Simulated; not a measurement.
The input, for the program:

```yaml
crystal:
  periodic: [false, false, false]
  atoms:
    - {symbol: Si, position_ang: [0.000000, 0.000000, 0.000000]}
    - {symbol: Al, position_ang: [0.000000, 0.000000, 7.984000]}
basis:
  gaussian: {orbitals: cc-pVDZ}
magnetization: {spin_polarized: true, initial_magnetization: 1}
correlation: {method: ccsdt_q, electrons: outside_noble_gas}
```

```sh
$ dft run in.yaml --threads 1 --pin off --events-out ev --progress --plain --max-ram 2393MiB
```

Log:

```
609 factors; integrals over basis functions are off by at most 3.1e-8 eV
mean field evaluation 1: about -14435.9991 eV, gradient 6.3e0 eV
mean field evaluation 2: about -14435.9999 eV, gradient 6.3e0 eV
mean field evaluation 4: about -14436.2401 eV, gradient 4.6e0 eV
mean field evaluation 8: about -14436.2401 eV, gradient 4.6e0 eV
mean field evaluation 16: about -14440.0099 eV, gradient 8.7e-5 eV
mean field evaluation 32: about -14441.3766 eV, gradient 1.5e-4 eV
mean field evaluation 64: about -14441.7250 eV, gradient 2.2e-4 eV
mean field evaluation 96: about -14441.7260 eV, gradient 5.4e-3 eV
mean field evaluation 128: about -14441.7286 eV, gradient 7.5e-10 eV
mean field evaluation 160: about -14441.7203 eV, gradient 3.4e-1 eV
...
cycle  12  -3.08917576 eV  change    8.3e-6 eV  update   8.5e-5
cycle  13  -3.08917985 eV  change   -4.1e-6 eV  update   5.6e-5
cycle  14  -3.08920143 eV  change   -2.2e-5 eV  update   3.8e-5
cycle  15  -3.08919783 eV  change    3.6e-6 eV  update   1.6e-5
cycle  16  -3.08919393 eV  change    3.9e-6 eV  update   7.8e-6
cycle  17  -3.08919704 eV  change   -3.1e-6 eV  update   4.4e-6
cycle  18  -3.08919806 eV  change   -1.0e-6 eV  update   2.1e-6
cycle  19  -3.08919803 eV  change    3.1e-8 eV  update   1.4e-6
cycle  20  -3.08919718 eV  change    8.5e-7 eV  update   1.0e-6
cycle  21  -3.08919698 eV  change    2.0e-7 eV  update   7.7e-7
perturbative correction -0.00097794 eV, -0.0000359385 hartree
Total energy: -14444.81873656 eV, -530.8372975187 hartree
```

For the same geometry and basis full CI lies 2.4 meV higher. The determinant has ⟨S²⟩ = 1.78, so this isn't a pure spin state. By full CI's occupations no single determinant describes the state well.

Ran on 1 thread of Arm Neoverse V1, shared host: 21 s wall, 0.2 GiB peak host memory.
